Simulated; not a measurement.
# PF+ (doublet): inputs that go wrong

3 inputs are run for PF+ (doublet) as typed; the log has to tell whether the result can be used and what must change.

Method: the settings change from run to run; program: unnamed code, Gaussian basis.

19 further runs of the same task are left out: 8 that didn't finish, 11 set aside as unsound or not needed.

## (1) What is computed

The geometry is a PBE0/def2-TZVP stationary point (not a proven minimum) of the parent state, kept for this charge and spin.

2 atoms, charge 1, spin multiplicity 2.

Atoms are counted from 1 here; the program's logs count them from 0.

Bond lengths: F1–P2 1.593 Å.

Coordinates:

```xyz
2

F     0.0000    0.0000    0.0000
P     0.0000    0.0000    1.5934
```

## (2) Try 1

Input file in.yaml:

```yaml
crystal:
  periodic: [false, false, false]
  atoms:
    - {symbol: F, position_ang: [0.000000, 0.000000, 0.000000]}
    - {symbol: P, position_ang: [0.000000, 0.000000, 1.593400]}
basis:
  gaussian: {orbitals: 6-31G}
total_charge: 1
magnetization: {spin_polarized: false, initial_magnetization: 1}
correlation: {method: dmrg, electrons: outside_noble_gas}
scf: {lower_state_search: off}
```

The run is started by

```console
$ dft run in.yaml --threads 1 --pin off --events-out ev --progress --plain --max-ram 2393MiB
```

The log of the run:

```text
Error: YAML parse error: error: line 10 column 23: unknown variant `dmrg`, expected one of mp2, rpa, ccsd, ccsd_t, bccd, bccd_t, ccsdt, ccsdt_q, ccsdt_q_b, ccsdtq, fci, sc_nevpt2, fic_nevpt4_sd, fic_mrcisd_q, fic_mrcisd_q_relaxed
  --> <input>:10:23
   |
 8 | total_charge: 1
 9 | magnetization: {spin_polarized: false, initial_magnetization: 1}
10 | correlation: {method: dmrg, electrons: outside_noble_gas}
   |                       ^ unknown variant `dmrg`, expected one of mp2, rpa, ccsd, ccsd_t, bccd, bccd_t, ccsdt, ccsdt_q, ccsdt_q_b, ccsdtq, fci, sc_nevpt2, fic_nevpt4_sd, fic_mrcisd_q, fic_mrcisd_q_relaxed
11 | scf: {lower_state_search: off}
   |
```

Wall time 0.03 s (1 thread of Arm Neoverse V2, shared host).

Diagnosis: The run was refused. The method's name isn't one that the program knows. Cure: name one from the list in the message.

## (3) Try 2

Input file in.yaml:

```yaml
crystal:
  periodic: [false, false, false]
  atoms:
    - {symbol: F, position_ang: [0.000000, 0.000000, 0.000000]}
    - {symbol: P, position_ang: [0.000000, 0.000000, 1.593400]}
basis:
  gaussian: {orbitals: STO-3G, point_charges: [{charge: -0.50, position_ang: [3.171, -0.177, 0.920]}]}
total_charge: 1
magnetization: {spin_polarized: false, initial_magnetization: 1}
correlation: {method: fic_mrcisd_q, electrons: valence, active_space: {window: {electrons: 3, orbitals: 3}, places: [1, 2]}}
```

The command is unchanged.

The log of the run:

```text
Error: invalid value for `correlation.active_space`: name one of window, places and ras
```

Wall time 0.03 s (1 thread of Arm Neoverse V2, shared host).

What is wrong: The run was refused. The active space is defined twice. Fix: keep one definition.

## (4) Try 3

Input file in.yaml:

```yaml
crystal:
  periodic: [false, false, false]
  atoms:
    - {symbol: F, position_ang: [0.000000, 0.000000, 0.000000]}
    - {symbol: P, position_ang: [0.000000, 0.000000, 1.593400]}
basis:
  gaussian: {orbitals: "6-31++G**", fitting: {mean_field: def2-universal-jkfit}}
total_charge: 1
magnetization: {spin_polarized: false, initial_magnetization: 1}
correlation: {active_space: {window: {electrons: 3, orbitals: 3}, states: [{multiplicity: 2, weights: [1, 1]}], root: 2}}
```

Same command.

The log of the run:

```text
Error: the active space averages no state 2, counted from zero
```

Run time: 0.03 s. Hardware: 1 thread of Arm Neoverse V2, shared host.

What is wrong: The run was refused. The root asked for lies beyond the states averaged. Fix: average more states or name a lower root.

## (5) How the runs ended

| try | level | ended | cause | time |
| --- | --- | --- | --- | --- |
| 1 | 'dmrg'/6-31G | refused | the method's name isn't one that the program knows | 0.03 s |
| 2 | MRCISD+Q(3,3)/STO-3G | refused | the active space is defined twice | 0.03 s |
| 3 | CASSCF(3,3)/6-31++G** | refused | the root asked for lies beyond the states averaged | 0.03 s |

3 refused.
